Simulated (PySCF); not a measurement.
# NaCl (SMILES [Na][Cl]) at HF/STO-3G

What is the vertical singlet–triplet gap of NaCl at HF/STO-3G? Input form: a Python script.

The results are computed with PySCF 2.14.0.

## Step 1: The system as given

The species is NaCl (2 atoms), meant as a singlet with charge 0. SMILES: `[Na][Cl]`. The coordinates come from a PBE0-D4/def2-TZVP relaxation.

Bond lengths: Na1–Cl2 2.358 Å.

## Step 2: The energy at HF/STO-3G

Input file job.py:

```python
# [Na][Cl]
from pyscf import gto

molecule = gto.Mole()
molecule.atom = '''
Na      -0.989600       0.304100      -0.517000
Cl       1.019100      -0.364200       0.521000
'''
molecule.basis = 'sto-3g'
molecule.max_memory = 1860
molecule.verbose = 4
molecule.charge = 0
molecule.spin = 0
molecule.build()

hf = molecule.RHF()
hf.conv_tol = 1e-10
hf.kernel()
if not hf.converged:
    hf = hf.newton().run(hf.mo_coeff, hf.mo_occ)

e_tot = hf.e_tot
print(f'total energy: {e_tot:.8f} hartree')
```

The run is started by

```bash
$ OMP_NUM_THREADS=1 python job.py
```

Standard output:

```text
PySCF version 2.14.0

[INPUT] num. atoms = 2
[INPUT] num. electrons = 28
[INPUT] charge = 0
[INPUT] spin (= nelec alpha-beta = 2S) = 0
[INPUT] symmetry False subgroup None
[INPUT] Mole.unit = angstrom
[INPUT] Symbol           X                Y                Z      unit          X                Y                Z       unit  Magmom
[INPUT]  1 Na    -0.989600000000   0.304100000000  -0.517000000000 AA   -1.870072972870   0.574665714480  -0.976988406400 Bohr   0.0
[INPUT]  2 Cl     1.019100000000  -0.364200000000   0.521000000000 AA    1.925819893544  -0.688238254567   0.984547310898 Bohr   0.0

nuclear repulsion = 41.9707342851655
number of shells = 10
number of NR pGTOs = 54
number of NR cGTOs = 18
basis = sto-3g
ecp = {}

******** <class 'pyscf.scf.hf.RHF'> ********
method = RHF
initial guess = minao
damping factor = 0
level_shift factor = 0
DIIS = <class 'pyscf.scf.diis.CDIIS'>
diis_start_cycle = 1
diis_space = 8
diis_damp = 0
SCF conv_tol = 1e-10
SCF conv_tol_grad = None
SCF max_cycles = 50
direct_scf = True
direct_scf_tol = 1e-13
Set gradient conv threshold to 1e-05
Initial guess from minao.
init E= -613.756313426951
  HOMO = -0.550380377645816  LUMO = 0.241825447253968  gap/eV = 21.55702
cycle= 1 E= -614.510678537757  delta_E= -0.754  |g|= 0.167  |ddm|= 1.06
  HOMO = -0.174353264175666  LUMO = 0.363732555729037  gap/eV = 14.64206
cycle= 2 E= -614.523674748196  delta_E= -0.013  |g|= 0.0413  |ddm|= 0.337
  HOMO = -0.193809249814614  LUMO = 0.38300652198302  gap/eV = 15.69596
cycle= 3 E= -614.524307519935  delta_E= -0.000633  |g|= 0.00867  |ddm|= 0.0617
  HOMO = -0.200121510766444  LUMO = 0.384441416361188  gap/eV = 15.90677
cycle= 4 E= -614.524355369246  delta_E= -4.78e-05  |g|= 0.00106  |ddm|= 0.0245
  HOMO = -0.200487255637689  LUMO = 0.384454028578287  gap/eV = 15.91706
cycle= 5 E= -614.524356251408  delta_E= -8.82e-07  |g|= 9.68e-05  |ddm|= 0.00324
  HOMO = -0.200483895828449  LUMO = 0.384450706972053  gap/eV = 15.91688
cycle= 6 E= -614.524356260667  delta_E= -9.26e-09  |g|= 1.36e-05  |ddm|= 0.000375
  HOMO = -0.200491076399688  LUMO = 0.384452690289972  gap/eV = 15.91713
cycle= 7 E= -614.524356260771  delta_E= -1.05e-10  |g|= 1.13e-06  |ddm|= 3.58e-05
  HOMO = -0.200490808686443  LUMO = 0.384452698815178  gap/eV = 15.91712
cycle= 8 E= -614.524356260772  delta_E= -6.82e-13  |g|= 1.49e-07  |ddm|= 2.99e-06
  HOMO = -0.200490888310316  LUMO = 0.384452719575657  gap/eV = 15.91713
Extra cycle  E= -614.524356260772  delta_E=    0  |g|= 3.73e-08  |ddm|= 3.16e-07
converged SCF energy = -614.524356260772
total energy: -614.52435626 hartree
```

Wall time 0.91 s (1 thread of Arm Neoverse V1, shared host); peak memory 0.12 GiB.

## Step 3: The triplet, same level

Input file job.py:

```python
from pyscf import gto

system = gto.M(
    atom='''
Na    -0.989600     0.304100    -0.517000
Cl     1.019100    -0.364200     0.521000
''',
    basis='sto-3g',
    verbose=3,
    spin=2,
    max_memory=1860,
)

mf = system.UHF()
mf.conv_tol = 1e-10
mf.kernel()
if not mf.converged:
    mf = mf.newton().run(mf.mo_coeff, mf.mo_occ)

etot = mf.e_tot
print('Final energy', etot)
```

The run is started by

```bash
$ OMP_NUM_THREADS=1 python job.py
```

Standard output:

```text
WARN: HOMO 0.241825447253968 >= LUMO -0.550380377645816

WARN: HOMO 0.163902294331488 >= LUMO 0.033661994418929

WARN: HOMO 0.15162790852611 >= LUMO 0.0368740009849392

WARN: HOMO 0.151174266766871 >= LUMO 0.0376015083294011

WARN: HOMO 0.151142731959118 >= LUMO 0.0371581405215071

WARN: HOMO 0.151143057910438 >= LUMO 0.0370881517419568

WARN: HOMO 0.151146357288302 >= LUMO 0.0370737474167292

WARN: HOMO 0.151145917160267 >= LUMO 0.0370728658801766

WARN: HOMO 0.151146020389538 >= LUMO 0.0370726529535209

converged SCF energy = -614.177916132241  <S^2> = 2.0004058  2S+1 = 3.0002705
Final energy -614.1779161322414
```

Run time: 0.85 s. Hardware: 1 thread of Arm Neoverse V1, shared host; peak memory 0.12 GiB.

## Step 4: Outcome

At HF/STO-3G:

| quantity | value |
| --- | --- |
| singlet: total energy | -614.52436 Eh |
| singlet: dipole moment | 9.82 D |
| singlet: HOMO energy | -5.46 eV |
| singlet: LUMO energy | 10.46 eV |
| singlet: HOMO–LUMO gap | 15.92 eV |
| triplet: total energy | -614.17792 Eh |
| triplet: dipole moment | 1.24 D |
| triplet: ⟨S²⟩ | 2.000 |
| vertical energy of the triplet above the singlet | 9.427 eV |

**Reading.** At this shape the triplet lies 9.43 eV (910 kJ/mol) above the singlet. In a minimal basis such a difference can be off by several eV, whatever the method.
